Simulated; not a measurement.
# C2H6Al (SMILES [CH3][Al][CH3]) at UCCSD/def2-SVPD

Aim: the vertical electron affinity of C2H6Al at UCCSD/def2-SVPD, from 2 runs. 

The calculation is run with an electronic-structure code.

27 further runs of the same task are left out: 27 set aside as unsound or not needed.

**1. The system as given**

C2H6Al has 9 atoms, charge 0, and is taken as a doublet. As SMILES, `[CH3][Al][CH3]`. Geometry: relaxed at PBE0-D4/def2-TZVP.

Bond lengths: C1–Al2 1.972 Å, Al2–C3 1.969 Å, C1–H4 1.095 Å, C1–H5 1.095 Å, C1–H6 1.095 Å, C3–H7 1.097 Å, C3–H8 1.097 Å, C3–H9 1.091 Å. Some angles: C1–Al2–C3 118.6°, Al2–C1–H4 111.5°, Al2–C1–H5 111.1°, Al2–C1–H6 111.0°, Al2–C3–H7 109.3°, Al2–C3–H8 109.4°, Al2–C3–H9 114.5°, H4–C1–H5 108.3°, H4–C1–H6 108.2°, H5–C1–H6 106.6°.

**2. A single-point energy at UCCSD/def2-SVPD**

Input file molecule.yaml:

```yaml
crystal:
  periodic: [false, false, false]
  atoms:
    - {symbol: C, position_ang: [-0.810700, 1.130600, -0.941500]}
    - {symbol: Al, position_ang: [0.731000, 0.705500, 0.211900]}
    - {symbol: C, position_ang: [0.877300, -1.111400, 0.957800]}
    - {symbol: H, position_ang: [-1.467800, 0.264500, -1.069000]}
    - {symbol: H, position_ang: [-0.481900, 1.460900, -1.931900]}
    - {symbol: H, position_ang: [-1.401500, 1.950000, -0.519700]}
    - {symbol: H, position_ang: [0.915300, -1.838200, 0.137400]}
    - {symbol: H, position_ang: [-0.021800, -1.337900, 1.543500]}
    - {symbol: H, position_ang: [1.748700, -1.270300, 1.594400]}
basis:
  gaussian: {orbitals: def2-SVPD}
magnetization: {spin_polarized: true, initial_magnetization: 1}
correlation: {method: ccsd, frozen_orbitals: {Al: 5, C: 1, H: 0}}
accuracy: high
scf: {omitted_lower_state_checks: [cluster_reference, increment]}
```

Launch:

```console
dft run molecule.yaml --threads 1 --pin off --max-ram 3480MiB --events-out events.jsonl --progress --plain --runs-dir runs
```

The log of the run:

```text
Warning: RAYON_NUM_THREADS=1 ignored (pool sized by the plan → 1); use --threads N
Functional definition: HF
  name "HF"
  exchange = exact_x
  correlation = 0
these checks for a lower state are left out or cut short: cluster_reference, increment
2260 factors; integrals over basis functions are off by at most 3.5e-9 eV
mean field evaluation 1: about -8731.2792 eV, gradient 2.2e1 eV
mean field evaluation 2: about -8731.2811 eV, gradient 2.2e1 eV
mean field evaluation 4: about -8734.4446 eV, gradient 2.3e0 eV
mean field evaluation 8: about -8734.5478 eV, gradient 4.6e-4 eV
mean field -8734.54766344 eV, -320.9887061423 hartree, gradient 2.5e-8 eV, S^2 0.753316; 0 other end points of the search recorded, 0 dependent functions left out
7 core orbitals not correlated: weight in the atoms' cores, before any rotation towards them, 1.000 or more for the frozen orbitals, at most 0.000 for the correlated occupied ones
reference -8734.54766344 eV, -320.9887061423 hartree; 9, 8 occupied and 96, 97 virtual orbitals, 2260 factors
second order -9.78966047 eV of doubles, -0.00000000 eV of singles
cycle   1  -10.58058018 eV  change   -7.9e-1 eV  update   7.0e-2
cycle   2  -10.88520298 eV  change   -3.0e-1 eV  update   2.4e-2
cycle   3  -10.92518324 eV  change   -4.0e-2 eV  update   9.4e-3
cycle   4  -10.92300233 eV  change    2.2e-3 eV  update   3.7e-3
cycle   5  -10.92228404 eV  change    7.2e-4 eV  update   1.5e-3
cycle   6  -10.92234750 eV  change   -6.3e-5 eV  update   5.7e-4
cycle   7  -10.92247873 eV  change   -1.3e-4 eV  update   1.9e-4
cycle   8  -10.92251227 eV  change   -3.4e-5 eV  update   7.4e-5
cycle   9  -10.92249817 eV  change    1.4e-5 eV  update   2.8e-5
cycle  10  -10.92249525 eV  change    2.9e-6 eV  update   1.1e-5
cycle  11  -10.92249903 eV  change   -3.8e-6 eV  update   4.4e-6
cycle  12  -10.92249833 eV  change    6.9e-7 eV  update   1.7e-6
cycle  13  -10.92249879 eV  change   -4.6e-7 eV  update   5.5e-7
cycle  14  -10.92249864 eV  change    1.5e-7 eV  update   2.2e-7
cycle  15  -10.92249855 eV  change    9.4e-8 eV  update   1.0e-7
cycle  16  -10.92249855 eV  change    2.1e-9 eV  update   5.6e-8
cycle  17  -10.92249853 eV  change    1.2e-8 eV  update   3.6e-8
cycle  18  -10.92249854 eV  change   -8.1e-9 eV  update   2.5e-8
cycle  19  -10.92249854 eV  change    3.1e-9 eV  update   8.0e-8
cycle  20  -10.92249854 eV  change   -3.0e-9 eV  update   1.9e-8
cycle  21  -10.92249855 eV  change   -2.6e-9 eV  update   5.9e-9
cycle  22  -10.92249855 eV  change   -1.9e-9 eV  update   2.5e-9
cycle  23  -10.92249855 eV  change  -8.1e-10 eV  update   1.1e-9
Total energy: -8745.47016199 eV, -321.3901005604 hartree
Checks for a lower state left out: cluster_reference, increment
```

It took 58 s on 1 thread of Arm Neoverse V2, shared host; peak memory 2 GiB.

**3. The singlet anion, same level**

Changes to molecule.yaml since step 2:

```diff
@@ -13,6 +13,10 @@
 basis:
-  gaussian: {orbitals: def2-SVPD}
-magnetization: {spin_polarized: true, initial_magnetization: 1}
-correlation: {method: ccsd, frozen_orbitals: {Al: 5, C: 1, H: 0}}
+  gaussian:
+    orbitals: def2-SVPD
+correlation:
+  method: ccsd
+  frozen_orbitals: {Al: 5, C: 1, H: 0}
+scf:
+  omitted_lower_state_checks: [cluster_reference, increment]
 accuracy: high
-scf: {omitted_lower_state_checks: [cluster_reference, increment]}
+total_charge: -1
```

Launch:

```console
dft run molecule.yaml --threads 1 --pin off --max-ram 3480MiB --events-out events.jsonl --progress --plain --runs-dir runs
```

The log of the run:

```text
Warning: RAYON_NUM_THREADS=1 ignored (pool sized by the plan → 1); use --threads N
[... 4 set-up lines as earlier in the session ...]
these checks for a lower state are left out or cut short: cluster_reference, increment
2261 factors; integrals over basis functions are off by at most 3.5e-9 eV
mean field evaluation 1: about -8732.3377 eV, gradient 2.0e1 eV
mean field evaluation 2: about -8732.3397 eV, gradient 2.0e1 eV
mean field evaluation 4: about -8733.8915 eV, gradient 2.6e0 eV
mean field evaluation 8: about -8733.9310 eV, gradient 3.7e-2 eV
mean field -8733.93102677 eV, -320.9660451627 hartree, gradient 1.5e-8 eV, S^2 0.000000; 0 other end points of the search recorded, 0 dependent functions left out; unrestricted orbitals would lower it
7 core orbitals not correlated: weight in the atoms' cores, before any rotation towards them, 1.000 or more for the frozen orbitals, at most 0.000 for the correlated occupied ones
reference -8733.93102677 eV, -320.9660451627 hartree; 9, 9 occupied and 96, 96 virtual orbitals, 2261 factors
second order -10.62307470 eV of doubles, -0.00000000 eV of singles
cycle   1  -11.47093627 eV  change   -8.5e-1 eV  update   9.2e-2
cycle   2  -11.84721873 eV  change   -3.8e-1 eV  update   3.6e-2
cycle   3  -11.90083199 eV  change   -5.4e-2 eV  update   1.6e-2
cycle   4  -11.89268256 eV  change    8.1e-3 eV  update   6.9e-3
cycle   5  -11.89062313 eV  change    2.1e-3 eV  update   2.9e-3
cycle   6  -11.89079180 eV  change   -1.7e-4 eV  update   1.1e-3
cycle   7  -11.89085744 eV  change   -6.6e-5 eV  update   3.5e-4
cycle   8  -11.89096334 eV  change   -1.1e-4 eV  update   1.2e-4
cycle   9  -11.89096508 eV  change   -1.7e-6 eV  update   4.2e-5
cycle  10  -11.89094834 eV  change    1.7e-5 eV  update   1.7e-5
cycle  11  -11.89095306 eV  change   -4.7e-6 eV  update   7.8e-6
cycle  12  -11.89095212 eV  change    9.4e-7 eV  update   3.5e-6
cycle  13  -11.89095475 eV  change   -2.6e-6 eV  update   1.7e-6
cycle  14  -11.89095561 eV  change   -8.6e-7 eV  update   7.4e-7
cycle  15  -11.89095539 eV  change    2.1e-7 eV  update   2.3e-7
cycle  16  -11.89095524 eV  change    1.5e-7 eV  update   1.2e-7
cycle  17  -11.89095520 eV  change    4.1e-8 eV  update   5.9e-8
cycle  18  -11.89095521 eV  change   -1.7e-8 eV  update   7.7e-8
cycle  19  -11.89095537 eV  change   -1.6e-7 eV  update   3.3e-7
cycle  20  -11.89095544 eV  change   -6.7e-8 eV  update   1.7e-7
cycle  21  -11.89095554 eV  change   -9.8e-8 eV  update   1.0e-7
cycle  22  -11.89095559 eV  change   -5.2e-8 eV  update   5.6e-8
cycle  23  -11.89095561 eV  change   -2.3e-8 eV  update   2.2e-8
cycle  24  -11.89095561 eV  change    3.9e-9 eV  update   6.1e-9
cycle  25  -11.89095561 eV  change   -1.1e-9 eV  update   2.5e-9
cycle  26  -11.89095561 eV  change   -1.1e-9 eV  update   1.3e-9
Total energy: -8745.82198238 eV, -321.4030297215 hartree
Checks for a lower state left out: cluster_reference, increment
```

Run time: 23 s. Hardware: 1 thread of Arm Neoverse V2, shared host; peak memory 1 GiB.

**4. Summary of results**

Level: UCCSD/def2-SVPD, 7 core orbitals frozen.

```
                                                   quantity          value
                               doublet C2H6Al: total energy  -321.39010 Eh
doublet C2H6Al: correlation energy (7 core orbitals frozen)     -401.4 mEh
          doublet C2H6Al: ⟨S²⟩ of the reference determinant          0.753
                              doublet C2H6Al: T1 diagnostic          0.012
                                singlet anion: total energy  -321.40303 Eh
 singlet anion: correlation energy (7 core orbitals frozen)     -437.0 mEh
                               singlet anion: T1 diagnostic          0.016
          vertical electron affinity (to the singlet anion)       0.352 eV
```

What this shows: At fixed nuclei the extra electron is bound by 0.35 eV (33.9 kJ/mol). The restricted solution (singlet anion) is unstable to spin breaking: an unrestricted one lies lower.
